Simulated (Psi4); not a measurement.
# CH2N (SMILES [H]/[C]=N\[H]) at ROCISD/6-31++G(d,p) (Cartesian functions)

Aim: the vertical ionisation energy of CH2N at ROCISD/6-31++G** (Cartesian functions), from 2 runs. 

Program for the calculation: Psi4 1.11.

3 further runs of the same task are left out: 1 that didn't finish, 2 set aside as unsound or not needed.

## Step 1: Starting point

CH2N: 4 atoms, total charge 0, spin state doublet. SMILES: `[H]/[C]=N\[H]`. The shape is that of a GFN2-xTB optimisation.

Bond lengths: C1–N2 1.210 Å, C1–H3 1.081 Å, N2–H4 1.023 Å. Angles: C1–N2–H4 130.6°, N2–C1–H3 137.7°.

## Step 2: The energy at ROCISD/6-31++G(d,p) (Cartesian functions)

input.json

```json
{
 "schema_name": "qcschema_input",
 "schema_version": 1,
 "molecule": {
  "schema_name": "qcschema_molecule",
  "schema_version": 2,
  "symbols": ["C", "N", "H", "H"],
  "geometry": [0.72788471, -0.43902117, 0.97419161, 0.46723478, 1.1474417, -0.65070829, -0.26722617, -2.09217248, 1.64321135, -0.92787442, 1.38375195, -1.96667577],
  "molecular_charge": 0,
  "molecular_multiplicity": 2,
  "fix_com": true,
  "fix_orientation": true
 },
 "driver": "energy",
 "model": {
  "method": "cisd",
  "basis": "6-31++G**"
 },
 "keywords": {
  "reference": "rohf",
  "scf_type": "pk"
 }
}
```

The run is started by

```bash
$ psi4 --qcschema input.json -n 1 --memory 1600MB
```

stdout:

```text
[...]
  Running in c1 symmetry.
[...]
  Nuclear repulsion =   28.430504411942703
[...]
  Multiplicity = 2
[...]
  Nalpha       = 8
  Nbeta        = 7
[...]
    Number of basis functions: 50
[...]
   @ROHF iter   1:   -93.33826125053685   -7.51807e-01   4.79600e-03 DIIS
[...]
   @ROHF iter  14:   -93.39441165176636   -2.03215e-12   8.34906e-09 DIIS
[...]
    Orbital Energies [Eh]
    ---------------------
    Doubly Occupied:
       1A    -15.584283     2A    -11.296876     3A     -1.230086
       4A     -0.819163     5A     -0.713348     6A     -0.496100
       7A     -0.476724
    Singly Occupied:
       8A     -0.111688
[...]
  @ROHF Final Energy:   -93.39441165176636
[...]
 Multipole Moments:
 ------------------------------------------------------------------------------------
     Multipole            Electronic (a.u.)      Nuclear  (a.u.)        Total (a.u.)
 ------------------------------------------------------------------------------------
 L = 1.  Multiply by 2.5417464519 to convert [e a0] to [Debye]
 Dipole X            :         -7.2016102            6.4428511           -0.7587591
 Dipole Y            :         -5.2630532            4.6895443           -0.5735089
 Dipole Z            :         -1.0598957            0.9667272           -0.0931685
 Magnitude           :                                                    0.9556716
[...]
Warning: iopen=0,opentype!=closed. Making iopen=1
[...]
   ==> Energetics <==
    SCF energy =          -93.394411651766362
    Total CI energy =     -93.686160244324711
[...]
```

The result, in JSON:

```text
{
 "driver": "energy",
 "model": {
  "method": "cisd",
  "basis": "6-31++G**"
 },
 "success": true,
 "return_result": -93.68616024432471,
 "properties": {
  "calcinfo_nbasis": 50,
  "calcinfo_nmo": 50,
  "calcinfo_nalpha": 8,
  "calcinfo_nbeta": 7,
  "calcinfo_natom": 4,
  "nuclear_repulsion_energy": 28.430504411942703,
  "return_energy": -93.68616024432471,
  "scf_one_electron_energy": -182.04606289831872,
  "scf_two_electron_energy": 60.221146834609655,
  "scf_dipole_moment": [-0.7587590800047126, -0.573508883077964, -0.09316849400194305],
  "scf_total_energy": -93.39441165176636,
  "scf_iterations": 14
 }
}
```

Run time: 3.1 min. Hardware: 1 thread of Intel Xeon 6975P-C (Granite Rapids), shared host; peak memory 0.37 GiB.

## Step 3: The singlet cation

run.py

```python
import psi4

psi4.set_memory(1600000000)
psi4.set_num_threads(1)
psi4.set_output_file('run.log', False)

geom = psi4.geometry("""
1 1
C      0.385180    -0.232320     0.515520
N      0.247250     0.607200    -0.344340
H     -0.141410    -1.107130     0.869550
H     -0.491010     0.732250    -1.040720
no_reorient
no_com
""")

psi4.set_options({
    'reference': 'rhf',
    'scf_type': 'pk',
})

e_tot = psi4.energy('cisd/6-31++G**', molecule=geom)
print(f'cisd/6-31++G** energy: {e_tot:.10f} Eh')
```

The run is started by

```bash
$ python run.py
```

run.log:

```text
[...]
  Running in c1 symmetry.
[...]
  Nuclear repulsion =   28.430504318920644
[...]
  Multiplicity = 1
[...]
  Nalpha       = 7
  Nbeta        = 7
[...]
    Number of basis functions: 50
[...]
   @RHF iter   1:   -93.04033730844152   -4.53883e-01   5.94176e-03 ADIIS/DIIS
[...]
   @RHF iter  12:   -93.08915688793913   -3.78009e-12   6.76422e-09 DIIS
[...]
    Orbital Energies [Eh]
    ---------------------
    Doubly Occupied:
       1A    -15.958676     2A    -11.697100     3A     -1.576786
       4A     -1.155797     5A     -1.055300     6A     -0.820898
       7A     -0.816860
[...]
  @RHF Final Energy:   -93.08915688793913
   => Energetics <=
    Nuclear Repulsion Energy =             28.4305043189206437
    One-Electron Energy =                -176.8764878302156376
    Two-Electron Energy =                  55.3568266233558717
    Total Energy =                        -93.0891568879391258
[...]
 Multipole Moments:
 ------------------------------------------------------------------------------------
     Multipole            Electronic (a.u.)      Nuclear  (a.u.)        Total (a.u.)
 ------------------------------------------------------------------------------------
 L = 1.  Multiply by 2.5417464519 to convert [e a0] to [Debye]
 Dipole X            :         -6.6112961            6.4428511           -0.1684449
 Dipole Y            :         -5.1141397            4.6895444           -0.4245954
 Dipole Z            :         -0.7214794            0.9667272            0.2452478
 Magnitude           :                                                    0.5184606
[...]
      * SCS-MP2 total energy:                  -93.399029966613
[...]
      * MP2 total energy:                      -93.403184189363
[...]
      * CISD total energy:                     -93.386626336899
[...]
```

The script printed:

```text
cisd/6-31++G** energy: -93.3866263369 Eh
```

It took 2 s on 1 thread of Intel Xeon 6975P-C (Granite Rapids), shared host; peak memory 0.22 GiB.

## Step 4: Summary of results

Level: ROCISD/6-31++G** (Cartesian functions).

| quantity | value |
| --- | --- |
| doublet CH2N: total energy | -93.68616 Eh |
| doublet CH2N: correlation energy | -291.7 mEh |
| singlet cation: total energy | -93.38663 Eh |
| singlet cation: HOMO energy (Hartree–Fock orbitals) | -22.23 eV |
| singlet cation: LUMO energy (Hartree–Fock orbitals) | -7.30 eV |
| singlet cation: HOMO–LUMO gap (Hartree–Fock orbitals) | 14.92 eV |
| singlet cation: correlation energy | -297.5 mEh |
| vertical ionisation energy (to the singlet cation) | 8.151 eV |

Removing an electron at fixed nuclei costs 8.15 eV (188 kcal/mol). Only the singlet of the ionised species was computed; a triplet could lie lower.
